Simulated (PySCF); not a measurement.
C5H10N: g tensor and hyperfine couplings

Compound: C₅H₁₀N (doublet state).
Cartesian coordinates in Å at the GFN2-xTB level; atoms count from 1:
```xyz
16
C5H10N angstrom
C     -1.7310   -0.9721    0.9947
C     -1.0931    0.1509    0.8872
C      0.0426    0.7502    0.1741
C     -0.4518    1.8108   -0.8133
N      0.8400   -0.2376   -0.5553
C      1.6347   -1.1263    0.2597
H     -1.4884   -1.8953    0.4586
H     -2.5838   -1.0719    1.6521
H      0.7180    1.2238    0.8989
H      0.3919    2.2229   -1.3595
H     -0.9606    2.6090   -0.2803
H     -1.1471    1.3673   -1.5226
H      0.2385   -0.7657   -1.1803
H      2.3229   -0.5283    0.8579
H      1.0446   -1.7555    0.9402
H      2.2151   -1.7735   -0.3969
```

The hyperfine couplings belong to this conformer and change with its torsions.

The species is `C=[C][C@H](C)NC` [radical].

The calculation used UKS B3LYP, pcH-1 on C H N, non-relativistic, mean-field spin-orbit, GIAO in PySCF. One conformer (not necessarily the lowest) at the GFN2-xTB geometry, without solvent, vibrations or thermal averaging. The geometry wasn't refined by DFT: couplings that depend on bond lengths, twists or pyramidal angles can differ widely from those at the functional's own minimum. No stability test was run, so a lower SCF solution isn't excluded.

```
g1, g2, g3        : 2.00162, 2.00219, 2.00306
g_iso             : 2.00229
Form of g         : rhombic: the two nearest values differ by 40 % of g3 − g1
⟨S²⟩              : 0.7583 (exact 0.7500)
α and β electrons : 24, 23
Total energy      : -251.22040 Eh
```

Isotropic coupling and dipolar principal values T1 to T3, in MHz:

```csv
atom,isotope,a_iso,T1,T2,T3,Mulliken spin population
C1,13C,-7.3,-16.2,1.8,14.4,-0.16
C2,13C,238.9,-78.9,-60.5,139.4,0.94
C3,13C,16.4,-5.0,-4.3,9.3,-0.03
C4,13C,1.8,-1.6,-0.4,1.9,0.00
N5,14N,2.0,-6.9,-6.5,13.3,0.10
C6,13C,-3.3,-0.8,-0.3,1.1,-0.01
H7,1H,170.6,-4.3,-1.9,6.2,0.09
H8,1H,115.9,-6.2,-5.0,11.2,0.04
H9,1H,18.1,-7.3,-4.2,11.5,0.01
H10,1H,0.2,-2.0,-1.3,3.4,0.00
H11,1H,1.6,-4.0,-2.7,6.8,0.00
H12,1H,-0.8,-3.2,-2.5,5.7,0.00
H13,1H,-7.1,-9.4,-0.2,9.5,0.00
H14,1H,1.2,-2.1,-1.1,3.2,0.00
H15,1H,11.1,-2.6,-2.0,4.7,0.00
H16,1H,6.6,-1.6,-1.2,2.7,0.00
```

Largest spin populations (Mulliken): C2 (+0.94), C1 (-0.16), N5 (+0.10) and H7 (+0.09). C2 is the only atom above +0.15. The positive populations add up to 1.20 and the negative ones to -0.20, together 2S = 1.

Axes: g1 points within 14° of the C2–C3 bond and g2 points within 10° of the C1–H7 bond.

Under fast tumbling the dipolar parts average out, and these isotropic splittings remain: 1 × 1H (H7, I = 1/2, 2 lines) with 6.09 mT, 1 × 1H (H8, I = 1/2, 2 lines) with 4.14 mT, 1 × 1H (H9, I = 1/2, 2 lines) with 0.64 mT, 1 × 1H (H13, I = 1/2, 2 lines) with 0.25 mT, 3 × 1H (H14/H15/H16, I = 1/2, 4 lines) with 0.22 mT and 1 × 14N (N5, I = 1, 3 lines) with 0.07 mT.

Class means assume fast exchange of nuclei equivalent by connectivity; if that motion is slow, each nucleus keeps its own coupling. The three 1H nuclei of mean +6.3 MHz run from 1.2 to 11.1 MHz in the frozen geometry.

The 13C coupling of C2 (238.9 MHz) shows only in satellite lines or after enrichment, since that isotope makes up about 1.07 % of natural carbon.

The PySCF run behind this (16 atoms in its input) needed 73 s (wall time) on one thread of Arm Neoverse N1, with a peak memory of 0.93 GiB. The host was shared with other jobs, which can slow a run.
